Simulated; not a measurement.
A run for the program: R-CCSD(T)/aug-cc-pV(T+d)Z on CH3Cl (SMILES CCl) with ghost functions, monomers drawn apart or pushed together. Files ending in .json are basis or fitting sets from the Basis Set Exchange.

Input:
```yaml
crystal:
  periodic: [false, false, false]
  atoms:
    - {symbol: C, position_ang: [-0.26932197, 1.08040423, -0.42773151]}
    - {symbol: Cl, position_ang: [-0.15216577, -0.70344389, -0.26954953]}
    - {symbol: H, position_ang: [-1.19973286, 1.31737333, -0.93468570]}
    - {symbol: H, position_ang: [-0.25586036, 1.51169137, 0.56865453]}
    - {symbol: H, position_ang: [0.58093530, 1.42792704, -1.00660750]}
basis:
  gaussian:
    orbitals: aug-cc-pV_T+d_Z.json
    ghost_atoms:
      - {symbol: H, position_ang: [-0.08251051, 0.45176238, 3.69683147]}
      - {symbol: H, position_ang: [-0.07544412, -0.00417097, 3.10764546]}
magnetization: {spin_polarized: false}
correlation: {method: ccsd_t, electrons: outside_noble_gas}
scf: {lower_state_search: off}
```

Output:

```
WARN dft: RAYON_NUM_THREADS=1 ignored (pool sized by the plan → 1); use --threads N
Functional definition: HF
these checks for a lower state are left out or cut short: stability, starts, cluster_reference, orbital_swaps, neighbouring_geometries, increment
integrals: 1.03 GiB planned
1195 factors; integrals over basis functions are off by at most 8.9e-4 eV
mean field: 0.53 GiB planned
mean field evaluation 1: about -13581.8336 eV, gradient 1.6e1 eV
mean field evaluation 2: about -13581.8343 eV, gradient 1.6e1 eV
mean field evaluation 4: about -13582.5448 eV, gradient 1.8e0 eV
mean field evaluation 8: about -13582.5562 eV, gradient 4.7e-5 eV
mean field -13582.55618751 eV, -499.1497333038 hartree, gradient 4.8e-6 eV, S^2 0.000000; 0 other end points of the search recorded, 0 dependent functions left out
6 core orbitals not correlated
reference -13582.55618751 eV, -499.1497333038 hartree; 7, 7 occupied and 203, 203 virtual orbitals, 1195 factors
second order -10.36925275 eV of doubles, -0.00000000 eV of singles
coupled cluster: 1.20 GiB planned
cycle   1  -10.91495883 eV  change   -5.5e-1 eV  update   5.9e-2
cycle   2  -11.16547340 eV  change   -2.5e-1 eV  update   1.7e-2
cycle   3  -11.20164429 eV  change   -3.6e-2 eV  update   6.4e-3
cycle   4  -11.19980097 eV  change    1.8e-3 eV  update   1.5e-3
cycle   5  -11.19990981 eV  change   -1.1e-4 eV  update   4.5e-4
cycle   6  -11.19996684 eV  change   -5.7e-5 eV  update   1.3e-4
cycle   7  -11.19996602 eV  change    8.2e-7 eV  update   4.5e-5
cycle   8  -11.19997635 eV  change   -1.0e-5 eV  update   1.4e-5
perturbative correction -0.45342000 eV, -0.0166628776 hartree
Total energy: -13594.20958386 eV, -499.5779877205 hartree
Checks for a lower state left out: stability, starts, cluster_reference, orbital_swaps, neighbouring_geometries, increment
```

The run converged.

Cost: roughly 2.6 core-minutes.
